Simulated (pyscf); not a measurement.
SnH₂ [singlet] + H₂N–SnH₃ + hydrogen (H₂) -> SnH₂ [singlet] + SnH₄ + ammonia (NH₃), a multi-bond step (singlet surface; H–Sn, N–Sn, H–H broken, H–Sn, H–Sn, H–N formed). Single points on ωB97X-D3(BJ)/def2-SVP structures (PySCF, gas phase). Energies in kcal/mol from the separated reactants.

Small-basis levels: PySCF, no dispersion term, spherical d functions. AM1 to PM7: differences of heats of formation from MOPAC, which are fitted to 298 K values and so differ in kind from electronic energies by zero-point and thermal terms. Cost: rough CPU time at the saddle relative to B3LYP/6-31G*+LANL2DZ, from one job on a shared machine.

```csv
level,barrier,reaction energy,cost
MP2/6-31G*+LANL2DZ,2.6,+0.4,0.2
SVWN5/6-31G*+LANL2DZ,-28.9,-4.9,1.0
BP86/6-31G*+LANL2DZ,-10.1,-4.4,1
B3LYP/6-31G*+LANL2DZ,-4.0,-4.7,1
M06-2X/6-31G*+LANL2DZ,-8.6,-1.8,2
B3LYP/def2-SVP,-6.4,-10.4,3
PM3,15.3,+11.1,–
ωB97M-D3(BJ)/def2-TZVP,-4.6,-8.7,–
```

Against the last row the barrier runs from -24.3 (SVWN5/6-31G*+LANL2DZ) to +19.9 kcal/mol (PM3). ωB97M-D3(BJ)/def2-TZVP has limits of its own. On the reactant side the descent ends in a bound adduct, 10.7 kcal/mol under the separated species and 4.1 kcal/mol under the saddle at ωB97X-D3(BJ)/def2-TZVP. On the product side the descent ends in an adduct with a H–Sn, N–Sn contact (not fully relaxed), 13.4 kcal/mol under the separated species and 13.4 kcal/mol under the saddle at ωB97X-D3(BJ)/def2-TZVP. At ωB97M-D3(BJ) the saddle lies under the separated reactants, which points to a path from their complex (located at ωB97X-D3(BJ) alone). What is counted as broken (H–Sn, N–Sn) persists as a longer contact in the product adduct; parting that adduct is a step of its own. This is the saddle that the search found; another between the same sides may lie lower. In the def2 sets elements past Kr carry core potentials, without spin-orbit coupling.
